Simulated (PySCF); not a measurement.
**One shape, several levels: BCl2 (SMILES Cl[B]Cl)**

Aim: a comparison of 6 runs (UB2PLYP/STO-6G, UM06-2X/STO-6G, UPBE0/STO-6G, NEVPT2(3,3)/STO-6G, UCISD/STO-6G, FCI/STO-6G) of BCl2. The job is set up through a Python script.

Program for the calculation: PySCF 2.14.0.

14 further runs of the same task are left out: 2 that didn't finish, 12 set aside as unsound or not needed.

## Step 1: Starting point

BCl2: 3 atoms, total charge 0, spin state doublet. SMILES: `Cl[B]Cl`. The B2–Cl3 distance was set to 4.815 Å, away from the relaxed value. At this shape a bond of the SMILES string is far longer than usual.

Bond lengths: Cl1–B2 1.720 Å.

## Step 2: The energy at UB2PLYP/STO-6G (run 1)

Input file run.py:

```python
from pyscf import gto, dft, mp

mol = gto.M(
    atom='''
Cl  -0.610228  -4.336142  -0.817087
B   -1.445628  -2.860842  -1.103987
Cl   0.081500   1.511100   0.213700
''',
    max_memory=1860,
    verbose=3,
    basis='sto-6g',
    spin=1,
)

mf = dft.UKS(mol)
mf.xc = '0.53*HF + 0.47*B88, 0.73*LYP'
mf.conv_tol = 1e-10
mf.grids.level = 5
mf.kernel()
if not mf.converged:
    mf = mf.newton().run(mf.mo_coeff, mf.mo_occ)

pt = mp.MP2(mf, frozen=11).run()
e_final = mf.e_tot + 0.27 * pt.e_corr
print('PT2 part  %.8f' % (0.27 * pt.e_corr))
print('E(%s) = %.9f' % ('B2PLYP', e_final))
```

On the command line:

```sh
$ OMP_NUM_THREADS=1 python run.py
```

Standard output:

```text
WARN: HOMO -0.21786947062092 >= LUMO -0.217869470620921

WARN: HOMO -7.08817895232333e-05 >= LUMO -4.00617766889433e-05

SCF not converged.
SCF energy = -941.459042520638 after 50 cycles  <S^2> = 0.75000717  2S+1 = 2.0000072
converged SCF energy = -941.459198637333  <S^2> = 0.75000068  2S+1 = 2.0000007
E(UMP2) = -941.519711836887  E_corr = -0.0605131995533603
E(SCS-UMP2) = -941.523584685588  E_corr = -0.0643860482542948
PT2 part  -0.01633856
E(B2PLYP) = -941.475537201
```

Run time: 34 s. Hardware: 1 thread of AMD EPYC 7R43 (Zen 3), shared host; peak memory 0.36 GiB.

## Step 3: The energy at UM06-2X/STO-6G (run 2)

Input file geometry.xyz:

```xyz
3
BCl2
Cl    -0.610228    -4.336142    -0.817087
B     -1.445628    -2.860842    -1.103987
Cl     0.081500     1.511100     0.213700
```

Input file calc.py:

```python
from pyscf import gto, dft

mol = gto.M(
    atom='geometry.xyz',
    spin=1,
    verbose=3,
    max_memory=1860,
    basis='sto-6g',
)

calc0 = dft.UKS(mol, xc='m06-2x')
calc0.conv_tol = 1e-10
calc0.grids.level = 5
calc0.kernel()
if not calc0.converged:
    calc0 = calc0.newton().run(calc0.mo_coeff, calc0.mo_occ)

energy = calc0.e_tot
print('Final energy', energy)
```

On the command line:

```sh
$ OMP_NUM_THREADS=1 python calc.py
```

Standard output:

```text
WARN: HOMO -0.0201316150248838 >= LUMO -0.0201348903187025

converged SCF energy = -941.774220754539  <S^2> = 0.75000005  2S+1 = 2.0000001
Final energy -941.7742207545392
```

Wall time 28 s (1 thread of AMD EPYC 7R43 (Zen 3), shared host); peak memory 0.22 GiB.

Runs 3 to 5 aren't shown in full; the table further down has their settings and results.

## Step 4: A single-point energy at FCI/STO-6G (run 6)

geometry.xyz, as its differences from that of step 3:

```diff
@@ -1,3 +1,3 @@
 3
-BCl2
+
 Cl    -0.610228    -4.336142    -0.817087
```

Input file calc.py:

```python
from pyscf import gto, scf, mcscf

mol = gto.Mole()
mol.atom = 'geometry.xyz'
mol.max_memory = 1860
mol.spin = 1
mol.charge = 0
mol.basis = 'sto-6g'
mol.verbose = 4
mol.build()

myscf = scf.ROHF(mol)
myscf.conv_tol = 1e-10
myscf.kernel()
if not myscf.converged:
    myscf = myscf.newton().run(myscf.mo_coeff, myscf.mo_occ)

cas = mcscf.CASCI(myscf, myscf.mo_coeff.shape[-1] - 11, (mol.nelec[0] - 11, mol.nelec[1] - 11))  # full CI above the frozen core
cas.fix_spin_(ss=0.75)
cas.kernel()
energy = cas.e_tot
print('Final energy', energy)
```

On the command line:

```sh
$ OMP_NUM_THREADS=1 python calc.py
```

Standard output:

```text
PySCF version 2.14.0

[INPUT] num. atoms = 3
[INPUT] num. electrons = 39
[INPUT] charge = 0
[INPUT] spin (= nelec alpha-beta = 2S) = 1
[INPUT] symmetry False subgroup None
[INPUT] Mole.unit = angstrom
[INPUT] Symbol           X                Y                Z      unit          X                Y                Z       unit  Magmom
[INPUT]  1 Cl    -0.610228000000  -4.336142000000  -0.817087000000 AA   -1.153163793541  -8.194120817224  -1.544070649942 Bohr   0.0
[INPUT]  2 B     -1.445628000000  -2.860842000000  -1.103987000000 AA   -2.731840998003  -5.406207865653  -2.086233075080 Bohr   0.0
[INPUT]  3 Cl     0.081500000000   1.511100000000   0.213700000000 AA    0.154012679152   2.855565146830   0.403834472820 Bohr   0.0

[... 31 lines left out ...]
WARN: HOMO 0.0564503958000983 >= LUMO -0.20608050527728
[... 37 lines left out ...]
converged SCF energy = -940.453439794133
[... 1 line left out ...]
******** <class 'pyscf.mcscf.casci.CASCI'> ********
CAS (9e+8e, 12o), ncore = 11, nvir = 0
natorb = False
canonicalization = True
sorting_mo_energy = False
******** <class 'pyscf.fci.addons.SpinPenaltyFCISolver'> ********
max. cycles = 200
conv_tol = 1e-08
davidson only = True
linear dependence = 1e-12
level shift = 0.001
max iter space = 12
nroots = 1
pspace_size = 400
spin = None
Density matrix diagonal elements [1.99638169 1.9999906  1.96971866 1.98795388 1.98795437 1.99999478
 1.99999926 1.87703464 1.00001328 0.0783112  0.0782936  0.02435405]
CASCI converged
CASCI E = -940.519038960336  E(CI) = -44.7833439758160  S^2 = 0.7500000
Final energy -940.5190389603357
```

It took 2.9 s on 1 thread of AMD EPYC 7R43 (Zen 3), shared host; peak memory 0.13 GiB.

## Step 5: Overview of the runs

```csv
run,level,frozen core orbitals,integration grid,energy (Eh),dipole moment (D) of the reference,HOMO energy (eV),LUMO energy (eV),wall time
1,UB2PLYP/STO-6G,11,5,-941.475537,0.07,-6.11,-2.21,34 s
2,UM06-2X/STO-6G,–,5,-941.774221,0.11,-6.16,-3.09,28 s
3,UPBE0/STO-6G,–,5,-941.529371,0.13,-4.81,-4.39,32 s
4,"NEVPT2(3,3)/STO-6G",–,–,-940.500831,0.34,–,–,1.5 s
5,UCISD/STO-6G,11,–,-940.514970,0.34,-8.27,1.60,1.6 s
6,FCI/STO-6G,11,–,-940.519039,0.34,–,–,2.9 s
```

## Step 6: What came out

```
                                           quantity          value
                                run 6: total energy  -940.51904 Eh
        run 6: dipole moment (Hartree–Fock density)         0.34 D
run 6: correlation energy (11 core orbitals frozen)      -65.6 mEh
```

In words: Against full CI in this basis: UCISD +4.1 mEh. Over runs 1, 2, 3 the dipole moment (its size) runs from 0.07 D (UB2PLYP/STO-6G) to 0.13 D (UPBE0/STO-6G). The two dipoles point in opposite directions. A double hybrid's value is that of its SCF part. Totals of different functionals can't be ranked against each other. In runs 1, 2, 3, 4, 5, 6 the basis is minimal, so the values are rough. All runs together took 1.7 min, the longest 34 s.
